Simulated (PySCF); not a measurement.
Gas-phase reaction: 2 AlH3 + 3 F2 ⇌ 2 AlF3 + 6 H

Computed with PySCF (xtb for GFN2) and rigid-rotor harmonic-oscillator thermochemistry at 1 bar. † marks an energy on the PBE0/def2-TZVP geometry and frequencies; other levels use their own. MP2 freezes the core. 6-31G* has spherical d functions here. Open shells (unrestricted): H (multiplicity 2); the rest are closed-shell singlets. GFN2 has no spin-polarisation term. AlH3: computed as isolated molecules; such fragments, hydroxides, amides, oligomers or adducts are transient or little studied in the gas. MP2 isn't extrapolated to the basis-set limit; its ΔH°(298 K) is -1507.6 kJ in def2-SVP and -1541.4 kJ in def2-TZVPP. The harmonic model lacks anharmonicity and excited electronic states, which grow with temperature; levels with a mode under 35 cm⁻¹ are left out.

```tsv
level	ΔE electronic, kJ	ΔH°(298 K), kJ	ΔS°(298 K), J/K	ΔG°(1400 K), kJ
GFN2-xTB	-607	-655	228	-1032
HF/6-31G*	-1649	-1712	221	-2086
MP2/def2-SVP†	-1450	-1508	223	-1883
PBE0/def2-TZVP	-1280	-1337	223	-1712
LDA/def2-TZVP†	-1156	-1213	223	-1588
```
ΔH° is lowest at HF/6-31G* and highest at GFN2-xTB. No reference value is set beside these.
